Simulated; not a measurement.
`C=CCCF` + `C=CCO` → `C=CCOC=C` + `CCF`  (substitution at a C–C bond)

Program: an electronic-structure code. Geometries: PBE0-D4/def2-TZVP. ΔE: electronic, gas phase. CBS: MP2 limit from def2 TZ/QZ plus the TZ coupled-cluster correction, frozen cores. DFT in def2-TZVPP. Each species was taken in one conformer, which may not be the lowest.

CCSD(T)/CBS gives +3.5 kcal/mol.

Problem. Another level gave +2.2 kcal/mol. Which?
A. LDA (SPW92)/def2-TZVPP
B. ωB97M-V/def2-TZVPP
C. SCS-MP2/def2-TZVPP
D. PBE/def2-TZVPP

Solution. B. ωB97M-V 2.2, PBE 1.0, SCS-MP2/def2-TZVPP 3.2, LDA (SPW92) -0.5 kcal/mol.

Largest T1 diagnostic among the species: 0.012.

From BLYP to BHLYP (50 % exact exchange), in def2-TZVPP and without D4, ΔE moves by +1.4 kcal/mol. Leaving LDA and LC-ωPBE aside and taking each functional with its dispersion term where it has one, the values, not all of them listed here, spread over 2.1 kcal/mol, from BLYP-D4 to PBE-QIDH. LDA lies −1.5 kcal/mol from PBE without D4. At CCSD(T), def2-SVP lies −1.7 kcal/mol from the extrapolated value and def2-TZVPP −0.4 kcal/mol.

CCSD(T)/CBS has its own doubt, a few kJ/mol and more with outer-core shells, so smaller differences from it don't rank the levels.

Wall-clock times of runs on species here (8 to 14 atoms): BLYP-D4/def2-TZVPP single point (4 runs), 1.2 to 1.8 s each; PBE0-D4/def2-TZVP vibrational analysis (4 runs), 30 s to 2.7 min each. They ran on 2 to 4 threads of Arm Neoverse V1 or Intel Xeon Platinum 8581C (where recorded). Some hosts were shared, so the times are rough. The program was a development build.
